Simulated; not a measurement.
Input file:

```yaml
crystal:
  periodic: [false, false, false]
  atoms:
    - {symbol: O, position_ang: [0.070357, 0.004419, 0.692400]}
    - {symbol: C, position_ang: [-0.094517, 0.021126, -0.651843]}
    - {symbol: H, position_ang: [0.850746, -0.590158, -1.020701]}
    - {symbol: H, position_ang: [0.065212, 0.932839, -1.097230]}
    - {symbol: H, position_ang: [-0.906490, -0.664561, -1.105370]}
basis:
  gaussian: {orbitals: cc-pVDZ}
magnetization: {spin_polarized: false, initial_magnetization: 1}
correlation: {method: sc_nevpt2, electrons: outside_noble_gas, active_space: {window: {electrons: 11, orbitals: 7}}}
```

```sh
$ dft run in.yaml --threads 1 --pin off --events-out ev --progress --plain --max-ram 2393MiB
```

Output:

```
386 factors; integrals over basis functions are off by at most 1.0e-3 eV
mean field evaluation 1: about -3109.9528 eV, gradient 2.5e1 eV
mean field evaluation 2: about -3110.0158 eV, gradient 2.5e1 eV
mean field evaluation 4: about -3112.9195 eV, gradient 5.0e0 eV
mean field evaluation 8: about -3113.2218 eV, gradient 4.2e-1 eV
mean field evaluation 16: about -3113.2265 eV, gradient 1.4e-6 eV
mean field evaluation 32: about -3112.9902 eV, gradient 1.0e0 eV
mean field -3113.22649421 eV, -114.4089634416 hartree, gradient 3.1e-6 eV, S^2 0.750000; 5 other end points of the search recorded, 0 dependent functions left out
reference -3113.22649421 eV, -114.4089634416 hartree; 9, 8 occupied and 34, 35 virtual orbitals, 386 factors
state -3113.95286246 eV, -114.4356569823 hartree
state -3113.95286246 eV, -114.4356569823 hartree; corrected -3120.85354860 eV, -114.6892525206 hartree
state -3113.76860244 eV, -114.4288855514 hartree
state -3113.76860244 eV, -114.4288855514 hartree; corrected -3120.76096659 eV, -114.6858501945 hartree
state -3113.95286246 eV, -114.4356569823 hartree; corrected -3120.85354860 eV, -114.6892525206 hartree
Total energy: -3120.85354860 eV, -114.6892525206 hartree
```

Natural occupations: 1.9998 1.9997 1.9990 1.9969 1.9780 1.0029 0.0236.

Ran on 1 thread of Arm Neoverse V2, shared host: 1.2 s wall, 0.08 GiB peak host memory.
